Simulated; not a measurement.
in.yaml

```yaml
crystal:
  periodic: [false, false, false]
  atoms:
    - {symbol: Ge, position_ang: [0.000000, 0.000000, 0.000000]}
    - {symbol: Li, position_ang: [0.000000, 0.000000, 2.497400]}
basis:
  gaussian: {orbitals: def2-mTZVP}
total_charge: -1
correlation: {active_space: {ras: {orbitals: [18, 0, 26], electrons: 56, max_holes: 2, max_particles: 2}, fixed_orbitals: true}}
```

```sh
$ dft run in.yaml --threads 1 --pin off --events-out ev --progress --plain --max-ram 2393MiB
```

Question: One thing in this input was set wrong on purpose, beside settings that are merely unusual. What is the gravest fault, and what does the program do?

Answer: Electron count of the space is wrong. How the run ends: stopped by an error.
```
439 factors; integrals over basis functions are off by at most 1.1e-4 eV
mean field evaluation 1: about -56672.5112 eV, gradient 1.3e1 eV
mean field evaluation 2: about -56672.5824 eV, gradient 1.3e1 eV
mean field evaluation 4: about -56673.4028 eV, gradient 1.7e0 eV
mean field evaluation 8: about -56673.4317 eV, gradient 2.5e-1 eV
mean field evaluation 16: about -56673.4331 eV, gradient 1.4e-6 eV
mean field evaluation 32: about -56652.3104 eV, gradient 3.0e1 eV
mean field evaluation 64: about -56673.4328 eV, gradient 1.4e-1 eV
mean field evaluation 96: about -56672.9420 eV, gradient 3.7e0 eV
mean field -56673.43305201 eV, -2082.7102500288 hartree, gradient 1.6e-6 eV, S^2 0.000000; 7 other end points of the search recorded, 0 dependent functions left out
reference -56673.43305201 eV, -2082.7102500288 hartree; 18, 18 occupied and 26, 26 virtual orbitals, 439 factors
Error: 56 electrons in 44 orbitals form no window around the highest filled level of the reference
```

Run time: the calculation behind this (2 atoms in its input) lasted 0.9 s of wall time on one thread of Arm Neoverse V2. The host was shared with other jobs. The program was a development build.
